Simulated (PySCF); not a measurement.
Molecule: `[C-]#[N+]C`, C2H3N.

Mapped SMILES: `[C-:1]#[N+:2][CH3:3]` (H(Xn): hydrogen on atom n).

Geometry PBE0-D3(BJ)/def2-SVP throughout; GIAO in PySCF 2.14.0 with density-fitted response routines, gas phase, one conformer, non-relativistic; equivalent atoms averaged; functional PBE0.

(1) How do the shifts δ (against TMS, NH3 at the same level) depend on the basis set? (ppm; last column core-seconds on shared hosts with different chips, so compare them loosely)

(2) Which nucleus moves most, in ppm?

(3) Taking the largest basis, pcSseg-3 (315 functions), as the yardstick, rank the others by their worst heavy-atom deviation.

Results:

(1) 
```tsv
basis set	functions	C1	C3	N2	H(C3)	core-s
STO-3G	18	164.0	32.0	93.9	2.83	0.84
6-31G	33	165.6	25.5	156.6	3.34	1.8
pcSseg-0	33	186.3	27.6	184.0	3.56	1.6
6-31G*	48	164.9	25.1	148.5	2.90	2.1
def2-SVP	57	170.5	23.0	164.3	2.89	2.2
cc-pVDZ	57	172.1	24.8	166.6	3.03	2.3
pcSseg-1	66	184.1	25.1	179.4	3.12	1.9
aug-cc-pVDZ	96	171.9	23.4	165.6	3.17	3.4
6-311+G(2d,p)	99	177.3	24.0	174.6	3.00	3.5
def2-TZVP	111	179.8	24.4	178.8	2.98	4.1
cc-pVTZ	132	179.0	24.3	176.9	3.01	4.7
IGLO-III	135	182.4	25.0	178.5	3.04	4.5
pcSseg-2	150	184.7	25.4	180.1	2.99	5.3
pcSseg-3	315	184.3	25.5	179.3	3.00	20
```

(2) N2 (isocyanide nitrogen): from 93.9 ppm with STO-3G to 184.0 ppm with pcSseg-0. The smallest spread is 0.73 ppm, at H(C3). Proton shifts span only some 12 ppm, so a few tenths of a ppm matter as much there as several ppm in carbon.

(3) pcSseg-1 0.4 ppm (66 functions), pcSseg-2 0.8 ppm (150 functions), IGLO-III 1.8 ppm (135 functions), def2-TZVP 4.5 ppm (111 functions), pcSseg-0 4.6 ppm (33 functions), cc-pVTZ 5.3 ppm (132 functions), 6-311+G(2d,p) 7.0 ppm (99 functions), cc-pVDZ 12.7 ppm (57 functions), aug-cc-pVDZ 13.7 ppm (96 functions), def2-SVP 15.1 ppm (57 functions), 6-31G 22.8 ppm (33 functions), 6-31G* 30.9 ppm (48 functions), STO-3G 85.5 ppm (18 functions).

A small basis that lands close on one nucleus may do so by chance; judge by the trend and by all nuclei.

Hardware used for the timed runs behind this: one thread of Arm Neoverse V1 or Arm Neoverse V2 (where recorded). Some machines were shared with other jobs.
